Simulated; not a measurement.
**Relaxing TiAu₃**

Computed with DFT PBE, scalar-relativistic, plane waves, PAW.

TiAu₃ was placed on the A15 structure type (Pm-3n, No. 223), with Ti in place of Si, Au in place of Cr, at a guessed volume.

The final relaxation ran on this input, with the default PAW datasets:

```yaml
crystal:
  lattice:
    - [5.2274183506, 0.0, 0.0]
    - [0.0, 5.2274183506, 0.0]
    - [0.0, 0.0, 5.2274183506]
  atoms:
    - { symbol: Ti, position: [0.0, 0.0, 0.0] }
    - { symbol: Ti, position: [0.5, 0.5, 0.5] }
    - { symbol: Au, position: [0.0, 0.5, 0.25] }
    - { symbol: Au, position: [0.0, 0.5, 0.75] }
    - { symbol: Au, position: [0.25, 0.0, 0.5] }
    - { symbol: Au, position: [0.75, 0.0, 0.5] }
    - { symbol: Au, position: [0.5, 0.75, 0.0] }
    - { symbol: Au, position: [0.5, 0.25, 0.0] }
basis:
  ecutwfc: 420
kpoints:
  mp_grid: { grid: [8, 8, 8] }
hamiltonian:
  xc: pbe
scf:
  occupations: { method: gaussian, width: 0.1 }
output:
  forces: true
  stress: true
  eigenvalues: true
relax:
  adjacent_minimum: "off"
  f_tol: 0.01
  max_steps: 80
  cell: { stress_tol: 0.05 }
```

Launched as:

```bash
dft run input.yaml --threads 1 --pin off --max-ram 2560MiB --backend cpu --events-out ev --progress --plain --runs-dir out
```

The run took 83 s on 1 thread of Arm Neoverse V2, on a shared host, peak memory 0.59 GiB.

End of the output:

```
SCF converged after 8 iterations
Free energy (F): -83896.794894 eV
Harris-Foulkes:  -83896.794894 eV  (|F-HF|=1.46e-11)
Internal energy: -83896.735148 eV  (E = F + TS)
E sigma→0 (E₀):  -83896.765021 eV
Entropy (-TS):   -0.059746 eV (-7.468 meV/atom)
Fermi energy:    18.661830 eV
--- Per-component energies (eV) ---
  E_band       = -1780.836038
  E_kinetic    = 4165.149955
  E_local      = -12844.419852  (includes V_loc(G=0)·N_el)
  E_nonlocal   = 451.393961
  E_hartree    = 5423.633206
  E_xc         = -1564.619683
  E_vxc        = -1897.461739  (∫ρ·V_xc dr)
  E_paw        = -60329.189593  (= ΣΔE_a)
  E_vpaw       = -2502.773734  (= ΣTr[D̂ρ^β])
  E_aug_tail   = 0.008959  (compensation charges beyond the density's cutoff)
  E_ewald      = -19198.692101
  E_smearing   = -0.059746  (= −TS)
  E_closure    = 0.000000  (closes the sum)
  Σ components = -83896.794894   (vs F -83896.794894, Δ=0.00e0)
--- Forces (eV/Å), atoms counted from 1 ---
  atom   1  Ti     0.00000000     0.00000000     0.00000000
  atom   2  Ti     0.00000000     0.00000000     0.00000000
  atom   3  Au     0.00000000     0.00000000     0.00000000
  atom   4  Au     0.00000000     0.00000000     0.00000000
  atom   5  Au     0.00000000     0.00000000     0.00000000
  atom   6  Au     0.00000000     0.00000000     0.00000000
  atom   7  Au     0.00000000     0.00000000     0.00000000
  atom   8  Au     0.00000000     0.00000000     0.00000000
  max |Σ_I F_I| component: 6.25e-17 eV/Å
--- Stress (GPa, compression-positive) ---
       -0.000334       0.000000       0.000000
        0.000000      -0.000334       0.000000
        0.000000       0.000000      -0.000334
  P = ⅓ Tr σ = -0.0003 GPa (-0.003 kbar)
--- Relaxed structure (3 steps of the walk, 2 accepted, 1 SCFs on fresh bases) ---
  F+E_penalty+E_count = -83896.79489399 eV   max|allowed force component| = 5.146e-17 eV/Å   (the final SCF, on the basis selected at the relaxed cell)
  cell:  # Å, volume = 142.7393 Å³
    - [5.226142, 0.0, 0.0]
    - [0.000000, 5.226142, 0.0]
    - [0.0, 0.0, 5.226142]
  atoms:
    - { symbol: Ti, position: [0.000000, 0.000000, 0.000000] }
    - { symbol: Ti, position: [0.5, 0.5, 0.5] }
    - { symbol: Au, position: [0.000000, 0.5, 0.25] }
    - { symbol: Au, position: [0.000000, 0.5, 0.750000] }
    - { symbol: Au, position: [0.25, 0.000000, 0.5] }
    - { symbol: Au, position: [0.750000, 0.000000, 0.5] }
    - { symbol: Au, position: [0.5, 0.750000, 0.000000] }
    - { symbol: Au, position: [0.5, 0.25, 0.000000] }
```

Total energies depend on the potentials used, so only differences within one code and one set of settings carry meaning.

The result has space group Pm-3n (No. 223). Ti is coordinated by 12 Au at 2.92 Å; around Au lie 2 Au at 2.61 Å, 4 Ti at 2.92 Å and 8 Au at 3.20 Å.

Against the elements it lies at -0.18 eV/atom. The zero of energy is the elements' standard structures at the same level; no fitted shifts are applied.

The k mesh leaves about 4 meV/atom of noise in metals. Spin–orbit coupling is left out.

Symmetry constrained the relaxation, so the result can be a saddle point.